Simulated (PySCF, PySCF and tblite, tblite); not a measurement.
# C5H6O: conformers and averaged spectra, part 4 of 4

PySCF and tblite. Atoms count from 0. The steps go on from the part before.

### 21 Couplings, conformer 3: B3LYP/pcSseg-1+pcJ-1

Job settings and geometry (Å):

```
{"job": {"xc": "B3LYP", "basis": {"default": "pcSseg-1", "H": "pcJ-1"}, "nuclei": ["H", "F", "P", "Si", "B"], "kind": "j"}, "charge": 0, "multiplicity": 1}
C      2.331210    -0.419443     0.890323
C      1.459864     0.120838     0.246478
C      0.377320     0.743431    -0.505692
C     -1.000377     0.474288     0.103039
C     -1.365489    -0.988117     0.111283
O     -1.988811    -1.528410     0.982173
H      3.107023    -0.896023     1.460562
H      0.404332     0.374675    -1.546542
H      0.549353     1.830382    -0.566542
H     -1.767305     0.990813    -0.502983
H     -1.080871     0.857552     1.130853
H     -1.025051    -1.560673    -0.794573
```

The log of the run:

```text
coarse grid: 10240 points
cycle   1  E = -269.0622560530  dE =  7.502e-01  |g| = 8.472e-01  |ddm| = 3.153e+00
cycle   2  E = -268.5367624728  dE =  5.255e-01  |g| = 1.824e+00  |ddm| = 2.781e+00
cycle   3  E = -269.1998652229  dE = -6.631e-01  |g| = 2.006e-01  |ddm| = 2.263e+00
cycle   4  E = -269.2082594850  dE = -8.394e-03  |g| = 8.588e-02  |ddm| = 2.326e-01
cycle   5  E = -269.2093151170  dE = -1.056e-03  |g| = 5.681e-02  |ddm| = 8.767e-02
cycle   6  E = -269.2100825483  dE = -7.674e-04  |g| = 8.523e-03  |ddm| = 3.840e-02
cycle   7  E = -269.2100987680  dE = -1.622e-05  |g| = 2.500e-03  |ddm| = 7.851e-03
cycle   8  E = -269.2101001078  dE = -1.340e-06  |g| = 6.578e-04  |ddm| = 2.404e-03
final grid: 99480 points
cycle   9  E = -269.2706950463  dE = -2.663e-05  |g| = 5.455e-03  |ddm| = 2.851e-02
cycle  10  E = -269.2706802110  dE =  1.484e-05  |g| = 1.026e-02  |ddm| = 1.081e-02
cycle  11  E = -269.2707010552  dE = -2.084e-05  |g| = 1.779e-03  |ddm| = 7.895e-03
cycle  12  E = -269.2707017095  dE = -6.542e-07  |g| = 2.517e-04  |ddm| = 1.437e-03
cycle  13  E = -269.2707017106  dE = -1.131e-09  |g| = 2.431e-04  |ddm| = 3.163e-04
cycle  14  E = -269.2707017247  dE = -1.414e-08  |g| = 3.601e-05  |ddm| = 1.684e-04
cycle  15  E = -269.2707017251  dE = -3.033e-10  |g| = 9.008e-06  |ddm| = 3.484e-05
converged SCF energy = -269.2707017251

Indirect spin-spin couplings (Hz)
  i      j    bonds     total        FC       PSO       DSO        SD
  6 H    7 H    4     -4.275    -4.033     1.275    -1.516         -
  6 H    8 H    4     -4.396    -4.150     1.297    -1.542         -
  6 H    9 H    5     -0.328    -0.108     1.087    -1.307         -
  6 H   11 H    6     -0.173    -0.025     0.432    -0.580         -
  7 H    8 H    2    -20.045   -20.016     2.024    -2.054         -
  7 H    9 H    3      4.154     4.174     0.284    -0.303         -
  7 H   10 H    3     15.575    15.915     2.398    -2.739         -
  8 H    9 H    3      5.364     5.399     0.212    -0.247         -
  8 H   10 H    3      3.329     3.403     0.399    -0.473         -
  8 H   11 H    4     -0.518    -0.352     1.321    -1.488         -
  9 H   10 H    2    -17.890   -17.886     2.035    -2.039         -
  9 H   11 H    3     -0.399    -0.266     0.864    -0.998         -
 10 H   11 H    3      6.413     6.845     2.264    -2.697         -
```

Run time: 11 s. Hardware: 1 thread of Arm Neoverse V1, shared host; peak memory 0.84 GiB.

Key values: HOMO -7.22 eV, LUMO -1.05 eV; dipole 2.82 D.

### 22 Couplings, conformer 4: B3LYP/pcSseg-1+pcJ-1

Job settings and geometry (Å):

```
{"job": {"xc": "B3LYP", "basis": {"default": "pcSseg-1", "H": "pcJ-1"}, "nuclei": ["H", "F", "P", "Si", "B"], "kind": "j"}, "charge": 0, "multiplicity": 1}
C     -2.793025     0.623185     0.207456
C     -1.713151     0.076862     0.183585
C     -0.404678    -0.560626     0.152383
C      0.724094     0.396686    -0.244124
C      2.075902    -0.256696    -0.150940
O      2.923548    -0.208330    -0.998928
H     -3.754916     1.100703     0.230059
H     -0.434663    -1.411290    -0.550353
H     -0.193590    -0.994453     1.145974
H      0.726596     1.255926     0.450927
H      0.588000     0.791539    -1.261179
H      2.257082    -0.814192     0.809115
```

The log of the run:

```text
coarse grid: 10240 points
cycle   1  E = -269.0630202838  dE =  7.515e-01  |g| = 8.463e-01  |ddm| = 3.223e+00
cycle   2  E = -268.5330243343  dE =  5.300e-01  |g| = 1.829e+00  |ddm| = 2.859e+00
cycle   3  E = -269.2008974022  dE = -6.679e-01  |g| = 1.915e-01  |ddm| = 2.328e+00
cycle   4  E = -269.2088351117  dE = -7.938e-03  |g| = 7.502e-02  |ddm| = 2.190e-01
cycle   5  E = -269.2097726189  dE = -9.375e-04  |g| = 4.369e-02  |ddm| = 7.679e-02
cycle   6  E = -269.2102128098  dE = -4.402e-04  |g| = 9.908e-03  |ddm| = 3.210e-02
cycle   7  E = -269.2102351655  dE = -2.236e-05  |g| = 2.796e-03  |ddm| = 7.842e-03
cycle   8  E = -269.2102368786  dE = -1.713e-06  |g| = 6.099e-04  |ddm| = 2.719e-03
final grid: 99480 points
cycle   9  E = -269.2705675960  dE = -2.551e-05  |g| = 5.706e-03  |ddm| = 2.398e-02
cycle  10  E = -269.2705514459  dE =  1.615e-05  |g| = 1.077e-02  |ddm| = 1.127e-02
cycle  11  E = -269.2705741396  dE = -2.269e-05  |g| = 1.757e-03  |ddm| = 8.353e-03
cycle  12  E = -269.2705747849  dE = -6.453e-07  |g| = 2.378e-04  |ddm| = 1.445e-03
cycle  13  E = -269.2705747862  dE = -1.230e-09  |g| = 2.253e-04  |ddm| = 3.026e-04
cycle  14  E = -269.2705747983  dE = -1.210e-08  |g| = 4.416e-05  |ddm| = 1.643e-04
cycle  15  E = -269.2705747988  dE = -4.827e-10  |g| = 8.457e-06  |ddm| = 3.895e-05
converged SCF energy = -269.2705747988

Indirect spin-spin couplings (Hz)
  i      j    bonds     total        FC       PSO       DSO        SD
  6 H    7 H    4     -4.235    -3.991     1.272    -1.516         -
  6 H    8 H    4     -4.341    -4.098     1.268    -1.511         -
  6 H   11 H    6     -0.206    -0.079     0.641    -0.768         -
  7 H    8 H    2    -19.117   -19.102     1.955    -1.970         -
  7 H    9 H    3     16.565    16.911     2.404    -2.750         -
  7 H   10 H    3      5.296     5.347     0.304    -0.355         -
  8 H    9 H    3      3.682     3.726     0.404    -0.449         -
  8 H   10 H    3     15.262    15.604     2.393    -2.735         -
  9 H   10 H    2    -16.296   -16.300     2.009    -2.005         -
  9 H   11 H    3     -0.066     0.023     0.603    -0.691         -
 10 H   11 H    3      7.317     7.770     2.331    -2.785         -
```

Run time: 11 s. Hardware: 1 thread of Arm Neoverse V1, shared host; peak memory 0.89 GiB.

This run: HOMO -7.29 eV, LUMO -1.18 eV; dipole 2.31 D.

### 23 Averages: properties at PBE0/pcSseg-1

Job settings and geometry (Å):

```
{"job": {"study": "conf", "smiles": "C#CCCC=O", "search": {"seed": 6879, "n_embed": 90, "ff_keep": 18, "window": 4.0, "nmax": 7, "temps": [220, 260, 298.15, 340, 380], "t_ref": 298.15, "order": 0.0005, "geom": true}, "level": {"nmr": {"xc": "PBE0", "basis": "pcSseg-1"}, "sp": {"xc": "PBE0", "basis": "def2-TZVP"}, "j": {"xc": "B3LYP", "basis": {"default": "pcSseg-1", "H": "pcJ-1"}, "nuclei": ["H", "F", "P", "Si", "B"], "top": 4}}, "kind": "conf"}, "charge": 0, "multiplicity": 1}
C      2.798694     0.130984    -0.511403
C      1.650838     0.389876    -0.225178
C      0.265347     0.674135     0.120108
C     -0.602637    -0.577690     0.172702
C     -2.025130    -0.291959     0.558004
O     -2.451235     0.800964     0.819129
H      3.819194    -0.087715    -0.765359
H     -0.162357     1.385734    -0.605278
H      0.219424     1.190720     1.092823
H     -0.201300    -1.315997     0.890529
H     -0.610163    -1.106329    -0.797554
H     -2.692988    -1.192061     0.592678
```

The log of the run:

```text
conformer  sym    E(xTB)   E(DFT)   G(298.15 K)  weight  dipole/D
    1     C1      0.238    1.703    1.425   0.0588    2.587
    2     Cs      0.000    0.000    0.000   0.6516    2.231
    3     C1      0.488    1.812    1.437   0.0576    2.879
    4     C1      0.530    1.957    1.597   0.0440    2.296
    5     C1      0.851    1.106    0.737   0.1880    2.836

mean shielding (ppm) by class
class atoms           220 K      260 K   298.15 K      340 K      380 K
  0 C  0            108.983    108.954    108.914    108.864    108.817
  1 C  1             98.521      98.54     98.565     98.596     98.625
  2 C  2            171.562    171.509    171.448    171.377    171.313
  3 C  3            136.936    137.132    137.311    137.486    137.628
  4 C  4            -18.601    -18.586    -18.589    -18.603    -18.622
  5 O  5           -362.204   -363.681   -365.091    -366.51   -367.696
  6 H  6              29.42     29.418     29.416     29.413     29.409
  7 H  7,8           28.914     28.905     28.897      28.89     28.883
  8 H  9,10          28.777     28.801     28.823     28.844     28.862
  9 H  11            21.437     21.439     21.442     21.445     21.448
```

Run time: 2.3 min. Hardware: 1 thread of Arm Neoverse V1, shared host. This counts the runs that the step sums up.

The search (ETKDG and KDG, MMFF94s, GFN2-xTB) embedded 90 structures, kept 5 distinct ones after the force field and 5 after xTB; 5 were carried on (window 4.0 kcal/mol at the search's own energies). Energies: PBE0/def2-TZVP with D3(BJ).

The conformers at 298 K:

| no. | group | mirror pair | ΔE xTB | ΔE DFT | ΔG | weight (%) | μ (D) | C1–C2–C3–C4 (°) | C2–C3–C4–O5 (°) | A, B, C (GHz) |
| --- | --- | --- | --- | --- | --- | --- | --- | --- | --- | --- |
| 1 | C1 | yes | 0.24 | 1.70 | 1.43 | 5.9 | 2.59 | 63 | 138 | 8.69, 1.89, 1.64 |
| 2 | Cs | no | 0.00 | 0.00 | 0.00 | 65.2 | 2.23 | 179 | -1 | 16.24, 1.59, 1.48 |
| 3 | C1 | yes | 0.49 | 1.81 | 1.44 | 5.8 | 2.88 | -63 | 144 | 6.63, 2.20, 1.77 |
| 4 | C1 | yes | 0.53 | 1.96 | 1.60 | 4.4 | 2.30 | 175 | 132 | 20.76, 1.39, 1.35 |
| 5 | C1 | yes | 0.85 | 1.11 | 0.74 | 18.8 | 2.84 | -75 | -10 | 6.52, 2.41, 2.02 |

Energies in kcal/mol. ΔG holds xTB vibrations and rotation, symmetry numbers and mirror pairs.

Weights (%) by temperature:

| no. | 220 K | 260 K | 298 K | 340 K | 380 K |
| --- | --- | --- | --- | --- | --- |
| 2 | 81.2 | 72.6 | 65.2 | 58.1 | 52.6 |
| 5 | 12.1 | 16.0 | 18.8 | 21.1 | 22.6 |
| 1 | 2.5 | 4.2 | 5.9 | 7.6 | 9.0 |
| 3 | 2.4 | 4.1 | 5.8 | 7.4 | 8.9 |
| 4 | 1.7 | 3.1 | 4.4 | 5.8 | 7.0 |

How the weights hang on the way they are made:

| scheme | 2 | 5 | 1 | 3 | 4 | mean μ (D) |
| --- | --- | --- | --- | --- | --- | --- |
| DFT free energy | 65 | 19 | 6 | 6 | 4 | 2.41 |
| DFT energy, symmetry counted | 63 | 19 | 7 | 6 | 5 | 2.42 |
| DFT energy alone | 77 | 12 | 4 | 4 | 3 | 2.34 |
| xTB energy, symmetry counted | 22 | 11 | 30 | 19 | 18 | 2.54 |
| xTB free energy | 24 | 11 | 26 | 20 | 18 | 2.53 |
| lowest conformer only | 100 | 0 | 0 | 0 | 0 | 2.23 |
| equal weights | 20 | 20 | 20 | 20 | 20 | 2.57 |
| conformers found from three starts alone | 0 | 77 | 0 | 23 | 0 | 2.85 |

Shifts against references run at the same level (¹⁷O H2O 334.6, ¹³C TMS 184.4, ¹H TMS 31.27 ppm of shielding), by class of atoms, at 298 K:

| atoms | environment | no. 2 | no. 5 | no. 1 | average |
| --- | --- | --- | --- | --- | --- |
| C4 | aldehyde carbonyl carbon | 203.1 | 201.3 | 205.2 | 203.0 |
| C1 | alkyne carbon | 85.9 | 86.6 | 85.0 | 85.8 |
| C0 | terminal alkyne carbon | 75.5 | 74.2 | 77.5 | 75.5 |
| C3 | sp3 CH2 α to a carbonyl | 47.8 | 46.5 | 43.7 | 47.1 |
| C2 | propargylic sp3 CH2 | 12.8 | 11.8 | 15.0 | 13.0 |
| H11 | hydrogen on an aldehyde carbonyl carbon | 9.83 | 9.83 | 10.04 | 9.82 |
| H9, H10 | hydrogen on an sp3 CH2 α to a carbonyl | 2.54 | 2.37 | 2.10 | 2.44 |
| H7, H8 | hydrogen on a propargylic sp3 CH2 | 2.34 | 2.41 | 2.42 | 2.37 |
| H6 | hydrogen on a terminal alkyne carbon | 1.85 | 1.72 | 2.07 | 1.85 |
| O5 | aldehyde oxygen | 694.3 | 699.0 | 721.8 | 699.7 |

Couplings (Hz, B3LYP/pcSseg-1+pcJ-1; one pair named for each class), from conformers that hold 81 % of the weight:

| pair | bonds | no. 2 | no. 1 | no. 3 | average |
| --- | --- | --- | --- | --- | --- |
| H9–H10 | 2 | -23.6 | -17.2 | -17.9 | -22.4 |
| H7–H8 | 2 | -20.8 | -20.0 | -20.1 | -20.6 |
| H7–H9 | 3 | 14.7 | 4.2 | 3.7 | 13.2 |
| H7–H10 | 3 | 4.1 | 10.5 | 10.5 | 5.0 |
| H9–H11 | 3 | 0.3 | 3.3 | 3.0 | 0.9 |
| H6–H7 | 4 | -4.4 | -4.4 | -4.3 | -4.4 |
| H7–H11 | 4 | -0.9 | -0.4 | -0.3 | -0.8 |

Effective distances for nuclear Overhauser effects, ⟨r⁻⁶⟩^(−1/6) over all pairs of two classes (Å): H9···H11 2.54; H7···H9 2.69; H7···H11 3.49; H6···H11 5.57.

### 24 Results

The summary covers parts 1 to 4.

| quantity | value |
| --- | --- |
| conformers | 5; the first in weight is no. 2 (Cs), 65 % at 298 K |
| root-mean-square dipole | 2.42 D |
| averaged ¹³C shifts (PBE0/pcSseg-1) | 203.0, 85.8, 75.5, 47.1, 13.0 ppm |
| averaged ¹H shifts (PBE0/pcSseg-1) | 9.82, 2.44, 2.37, 1.85 ppm |

At 298 K conformer 2 holds 65 % of the ensemble (81 % at 220 K, 53 % at 380 K). Among conformers over 5 %, H9, H10 differ by 0.44 ppm, while the average moves by 0.08 ppm from 220 to 380 K. Among vicinal couplings, H7–H9 differs most between the conformers listed (14.7 for no. 2, 4.2 for no. 1, 3.7 for no. 3; average 13.2 Hz).
